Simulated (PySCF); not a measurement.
One of the candidates below gave these computed data.

All candidates are C4H11N.

* Rotational structure: rotational constants A, B, C: 7.621, 3.455, 2.625 GHz [PBE0-D3(BJ)/def2-SVP]
* 13C NMR: chemical shifts (computed TMS as zero) by class: 50.9 (1 C), 34.4 (1 C), 22.3 (1 C), 12.4 (1 C) ppm [GIAO PBE0/pcSseg-1]
* Dipole: 1.26 D [CAM-B3LYP/def2-SVPD]
* Triplet: lowest triplet excitation (Tamm–Dancoff): 6.11 eV [TDA CAM-B3LYP/def2-SVPD]
* UV, first state: lowest singlet excitation: 6.42 eV (193 nm, f = 0.012) [TDDFT CAM-B3LYP/def2-SVPD]
* XPS: C1s 290.4, C1s 290.4, C1s 290.5, C1s 291.2, N1s 404.7 eV [ΔSCF SCAN, pcX-2 on the ionised atom, pcseg-1 elsewhere, spin-free X2C]
* Valence photoelectron: vertical ionisation energy: 9.35 eV [ΔSCF CAM-B3LYP/def2-SVPD]

The electronic properties come from PySCF, for the isolated species, density fitting. Levels stand in brackets. The structure is a single PBE0-D3(BJ)/def2-SVP conformer in the gas phase; no vibrational or solvent corrections. NMR values are class means; diastereotopic atoms form classes of their own.

Question: Which candidate is it?
A. `CCNCC`
B. `CNC(C)C`
C. `CC(C)(C)N`
D. `CCCNC`
E. `CC[C@@H](C)N`

Answer: E. It is `CC[C@@H](C)N`. Numbering: `[CH3:1][CH2:2][C@@H:3]([CH3:4])[NH2:5]`. Its formula, C4H11N, gives 0 degrees of unsaturation, so no ring and no π bond. 4 carbons fall into 4 classes; from least to most shielded: sp3 carbon bound to nitrogen [C3] (50.9 ppm), chain CH2 carbon [C2] (34.4 ppm), methyl carbon [C4] (22.3 ppm), methyl carbon [C1] (12.4 ppm). The core levels belong to: C1s 290.4 eV, chain CH2 carbon [C2]; C1s 290.4 eV, methyl carbon [C4]; C1s 290.5 eV, methyl carbon [C1]; C1s 291.2 eV, sp3 carbon bound to nitrogen [C3]; N1s 404.7 eV, primary amine nitrogen [N5]. The first electron is taken from the HOMO, whose largest Löwdin shares are 0.60 on the primary amine nitrogen, 0.14 on the sp3 carbon bound to nitrogen, 0.08 on the methine hydrogen and 0.06 on an N–H hydrogen. The optimised geometry has point group C1 and is an asymmetric top.

The others, at the same levels:
- `CNC(C)C` fails: it has 3 carbon classes against 4; its computed 13C shifts are 51.8 (1 C), 36.0 (1 C), 24.2 (2 C) ppm and core binding energies are C1s 290.3 (×2), C1s 291.2, C1s 291.3, N1s 404.5 eV.
- `CCNCC` fails: its computed core binding energies are C1s 290.5 (×2), C1s 291.2 (×2), N1s 404.5 eV, rotational constant A is 17.746 GHz (against 7.621 GHz) and smallest rotational constant is 1.992 GHz (against 2.625 GHz).
- `CCCNC` fails: its computed 13C shifts are 57.5 (1 C), 38.5 (1 C), 27.6 (1 C), 13.6 (1 C) ppm, core binding energies are C1s 290.5, C1s 290.6, C1s 291.1, C1s 291.3, N1s 404.7 eV and rotational constant A is 18.966 GHz (against 7.621 GHz).
- `CC(C)(C)N` fails: its computed core binding energies are C1s 290.4 (×3), C1s 291.3, N1s 404.6 eV, rotational constant A is 4.625 GHz (against 7.621 GHz) and smallest rotational constant is 4.503 GHz (against 2.625 GHz).

Each candidate is one conformer, not necessarily the lowest. The conformers computed, where there is a choice (atom-mapped SMILES and torsion angles):
- `[CH3:1][CH2:2][C@@H:3]([CH3:4])[NH2:5]`: C1–C2–C3–C4 62°, H–N5–C3–C2 178°, H–N5–C3–C2 61°
- `[CH3:1][NH:2][CH:3]([CH3:4])[CH3:5]`: C1–N2–C3–C4 70°
- `[CH3:1][CH2:2][NH:3][CH2:4][CH3:5]`: C1–C2–N3–C4 180°, C2–N3–C4–C5 180°
- `[CH3:1][CH2:2][CH2:3][NH:4][CH3:5]`: C1–C2–C3–N4 -177°, C2–C3–N4–C5 180°
- `[CH3:1][C:2]([CH3:3])([CH3:4])[NH2:5]`: H–N5–C2–C1 -58°, H–N5–C2–C1 58°

Time and hardware: 13 timed runs behind this (inputs of 16 atoms) took 12 to 62 s of wall time each (median 35 s), on one thread (processor not recorded). For example: PBE0/pcSseg-1 NMR shielding (3 runs), 12 to 20 s each; PBE0-D3(BJ)/def2-SVP geometry optimisation (4 runs), 31 to 62 s each; TDDFT CAM-B3LYP/def2-SVPD, 50 s. The times give a sense of scale, and aren't a controlled comparison.
